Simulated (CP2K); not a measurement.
# doublet CHN+ at 3 levels

We compute a comparison of 3 runs (AM1, PM6, GFN1-xTB) of doublet CHN+. 

The results are computed with CP2K 2026.2.

8 further runs of the same task are left out: 7 that didn't finish, 1 set aside as unsound or not needed.

**1. The molecule**

The species is CHN+ (3 atoms), meant as a doublet with charge +1. As SMILES of the parent species, `C#N`. The shape is that of a PBE0-D4/def2-TZVP optimisation. That shape belongs to the parent species and isn't relaxed for this state.

Bond lengths: C1–N2 1.146 Å, C1–H3 1.069 Å. Angles: N2–C1–H3 180.0°.

**2. The energy at AM1 (run 1)**

Input file molecule.xyz:

```xyz
3

C     -0.005600    -0.024400    -0.005600
N      0.252000     1.061000     0.255200
H     -0.246400    -1.036600    -0.249500
```

Input file qs.inp:

```
&GLOBAL
    PROJECT qs
    RUN_TYPE ENERGY
    PRINT_LEVEL MEDIUM
&END GLOBAL
&FORCE_EVAL
    METHOD QS
    &DFT
        CHARGE 1
        MULTIPLICITY 2
        UNRESTRICTED_KOHN_SHAM T
        &QS
            METHOD AM1
            EPS_DEFAULT 1.0E-10
            &SE
                &COULOMB
                    CUTOFF [angstrom] 50
                    RC_RANGE [angstrom] 0
                &END COULOMB
                &EXCHANGE
                    CUTOFF [angstrom] 50
                    RC_RANGE [angstrom] 0
                &END EXCHANGE
            &END SE
        &END QS
        &POISSON
            PERIODIC NONE
            POISSON_SOLVER ANALYTIC
        &END POISSON
        &SCF
            SCF_GUESS ATOMIC
            EPS_SCF 1.0E-07
            MAX_SCF 40
            &OT ON
                MINIMIZER CG
                PRECONDITIONER FULL_SINGLE_INVERSE
                LINESEARCH 3PNT
            &END OT
            &OUTER_SCF
                EPS_SCF 1.0E-07
                MAX_SCF 10
            &END OUTER_SCF
        &END SCF
        &PRINT
            &MOMENTS
                PERIODIC F
                REFERENCE COM
                MAX_MOMENT 1
            &END MOMENTS
            &MO_CUBES
                NLUMO 1
                NHOMO -1
                WRITE_CUBE F
            &END MO_CUBES
            &HIRSHFELD OFF
            &END HIRSHFELD
        &END PRINT
    &END DFT
    &SUBSYS
        &CELL
            ABC [angstrom] 8.5 10.1 8.5
            PERIODIC NONE
        &END CELL
        &TOPOLOGY
            COORD_FILE_NAME molecule.xyz
            COORD_FILE_FORMAT XYZ
            &CENTER_COORDINATES
            &END CENTER_COORDINATES
        &END TOPOLOGY
    &END SUBSYS
&END FORCE_EVAL
```

Run with:

```
OMP_NUM_THREADS=1 cp2k.psmp -i qs.inp > qs.out 2>&1
```

Output:

```text
CP2K| version string:                                       CP2K version 2026.2
[...]
 GLOBAL| Method name                                                        CP2K
[...]
 GLOBAL| Run type                                                         ENERGY
[...]
                             - Atoms:                                          3
[...]
                             - Spherical basis functions:                      9
[...]
 Number of electrons:                                                          5
[...]
     1 OT CG       0.64E-01    0.0     0.35754809       -10.5321727668 -1.05E+01
[...]
    15 OT CG       0.51E+00    0.0     0.00000010       -12.2953453766 -1.19E-12
  *** SCF run converged in    15 steps ***
  Core-core repulsion energy [eV]:                            265.36902028063537
  Core Hamiltonian energy [eV]:                              -505.97399881699391
  Two-electron integral energy [eV]:                         -187.93676831041489
  Electronic energy [eV]:                                    -599.94238297220136
  Total energy [eV]:                                         -334.57336269156599
  Atomic reference energy [eV]:                               349.18995495722476
  Heat of formation [kcal/mol]:                               337.06665178731657
[...]
 SE_DIPOLE| Moment [Debye]          0.47590220       2.00491056       0.48182772
 SE_DIPOLE| Derivative [a.u.]       0.00000000       0.00000000       0.00000000
 *** WARNING in qs_scf_post_se.F:140 :: Printing of MO cube files not ***
 *** implemented for Semi-Empirical method.                           ***
 ENERGY| Total FORCE_EVAL ( QS ) energy [hartree]            -12.295345376598849
[...]
```

Wall time 1.6 s (1 thread of AMD EPYC 9R45 (Zen 5), shared host); peak memory 0.19 GiB.

**3. A single-point energy at PM6 (run 2)**

molecule.xyz is that of step 2.

Input file molecule.inp:

```
&GLOBAL
    PROJECT molecule
    RUN_TYPE ENERGY
    PRINT_LEVEL MEDIUM
&END GLOBAL

&FORCE_EVAL
    METHOD Quickstep
    &DFT
        CHARGE 1
        MULTIPLICITY 2
        UKS T
        &QS
            METHOD PM6
            EPS_DEFAULT 1.0E-10
            &SE
                &COULOMB
                    CUTOFF [angstrom] 50
                    RC_RANGE [angstrom] 0
                &END COULOMB
                &EXCHANGE
                    CUTOFF [angstrom] 50
                    RC_RANGE [angstrom] 0
                &END EXCHANGE
            &END SE
        &END QS
        ! isolated system
        &POISSON
            PERIODIC NONE
            POISSON_SOLVER ANALYTIC
        &END POISSON
        ! self-consistent field
        &SCF
            SCF_GUESS ATOMIC
            EPS_SCF 1.0E-07
            MAX_SCF 40
            &OT ON
                MINIMIZER CG
                PRECONDITIONER FULL_ALL
            &END OT
            &OUTER_SCF
                EPS_SCF 1.0E-07
                MAX_SCF 5
            &END OUTER_SCF
        &END SCF
        ! extra output
        &PRINT
            &MOMENTS
                PERIODIC F
                REFERENCE COM
                MAX_MOMENT 1
            &END MOMENTS
            &MO_CUBES
                NLUMO 3
                NHOMO -1
                WRITE_CUBE F
            &END MO_CUBES
            &HIRSHFELD OFF
            &END HIRSHFELD
        &END PRINT
    &END DFT
    &SUBSYS
        &CELL
            ABC [angstrom] 12.5 14.1 12.5
            PERIODIC NONE
        &END CELL
        &TOPOLOGY
            COORD_FILE_NAME molecule.xyz
            COORD_FILE_FORMAT XYZ
            &CENTER_COORDINATES
            &END CENTER_COORDINATES
        &END TOPOLOGY
    &END SUBSYS
&END FORCE_EVAL
```

Run with:

```
OMP_NUM_THREADS=1 cp2k.psmp molecule.inp > molecule.out
```

Output:

```text
CP2K| version string:                                       CP2K version 2026.2
[...]
 GLOBAL| Method name                                                        CP2K
[...]
 GLOBAL| Run type                                                         ENERGY
[...]
                             - Atoms:                                          3
[...]
                             - Spherical basis functions:                      9
[...]
 Number of electrons:                                                          5
[...]
     1 OT CG       0.15E+00    0.0     0.23263163        -9.4475931395 -9.45E+00
[...]
     2 OT CG       0.60E+00    0.0     0.00000007       -11.0944320215 -8.14E-13
  *** SCF run converged in     2 steps ***
  Core-core repulsion energy [eV]:                            267.84375499700798
  Core Hamiltonian energy [eV]:                              -455.19588202774861
  Two-electron integral energy [eV]:                         -229.08544275274744
  Electronic energy [eV]:                                    -569.73860340412227
  Total energy [eV]:                                         -301.89484840711435
  Atomic reference energy [eV]:                               315.96997345722474
  Heat of formation [kcal/mol]:                               324.58012017445327
[...]
 SE_DIPOLE| Moment [Debye]          0.23589793       0.99189995       0.23892175
 SE_DIPOLE| Derivative [a.u.]       0.00000000       0.00000000       0.00000000
 *** WARNING in qs_scf_post_se.F:140 :: Printing of MO cube files not ***
 *** implemented for Semi-Empirical method.                           ***
 ENERGY| Total FORCE_EVAL ( QS ) energy [hartree]            -11.094432021485595
[...]
```

Wall time 1.3 s (1 thread of AMD EPYC 9R45 (Zen 5), shared host); peak memory 0.19 GiB.

**4. A single-point energy at GFN1-xTB (run 3)**

Input file calc.inp:

```
&force_eval
 method Quickstep
 &dft
  charge 1
  multiplicity 2
  lsd T
  # Quickstep
  &qs
   method XTB
   eps_default 1.0E-10
   &xtb
    gfn_type 1
    check_atomic_charges F
   &end
  &end
  &poisson
   periodic NONE
   poisson_solver ANALYTIC
  &end
  &scf
   scf_guess ATOMIC
   eps_scf 1.0E-07
   max_scf 40
   &ot ON
    minimizer DIIS
    preconditioner FULL_SINGLE_INVERSE
   &end
   &outer_scf
    eps_scf 1.0E-07
    max_scf 5
   &end
  &end
  # extra output
  &print
   &moments
    periodic F
    reference COM
    max_moment 1
   &end
   &mo_cubes
    nlumo 1
    nhomo -1
    write_cube F
   &end
   &hirshfeld OFF
   &end
  &end
 &end
 &subsys
  &cell
   abc [angstrom] 10.5 12.1 10.5
   periodic NONE
  &end
  &coord
   UNIT bohr
   C     -0.0105825    -0.0461093    -0.0105825
   N      0.4762110     2.0049994     0.4822581
   H     -0.4656285    -1.9588901    -0.4714867
  &end
  &topology
   &center_coordinates
   &end
  &end
 &end
&end

&global
 project calc
 run_type ENERGY
 print_level MEDIUM
&end
```

Run with:

```
OMP_NUM_THREADS=1 cp2k.psmp -i calc.inp > calc.out 2>&1
```

Output:

```text
CP2K| version string:                                       CP2K version 2026.2
[...]
 GLOBAL| Method name                                                        CP2K
[...]
 GLOBAL| Run type                                                         ENERGY
[...]
                             - Atoms:                                          3
[...]
                             - Spherical basis functions:                     10
[...]
 Number of electrons:                                                          5
[...]
     1 OT DIIS     0.80E-01    0.0     0.26438210        -4.9395783788 -4.94E+00
[...]
    23 OT DIIS     0.80E-01    0.0     0.00000007        -5.0889425090 -2.01E-13
  *** SCF run converged in    23 steps ***
[...]
 TB_DIPOLE| Moment [Debye]         -0.63261269      -2.66211611      -0.64062457
 TB_DIPOLE| Derivative [a.u.]       0.00000000       0.00000000       0.00000000
[...]
 ENERGY| Total FORCE_EVAL ( QS ) energy [hartree]             -5.088942508988939
[...]
```

It took 1 s on 1 thread of AMD EPYC 9R45 (Zen 5), shared host; peak memory 0.2 GiB.

**5. The series**

```tsv
run	level	cell	vacuum round the molecule	energy (Eh)	heat of formation (kcal/mol)	wall time
1	AM1	(8.5, 10.1, 8.5)	4	-12.295345	337.1	1.6 s
2	PM6	(12.5, 14.1, 12.5)	6	-11.094432	324.6	1.3 s
3	GFN1-xTB	(10.5, 12.1, 10.5)	5	-5.088943	–	1 s
```

**6. Outcome**

| quantity | value |
| --- | --- |
| run 3: total energy | -5.08894 Eh |
| run 3: HOMO energy (highest over α and β) | -23.93 eV |
| run 3: dispersion energy | -0.83 kJ/mol |

Force-field and semi-empirical energies have zeros of their own, so their totals don't compare. All runs together took 3.9 s, the longest 1.6 s.
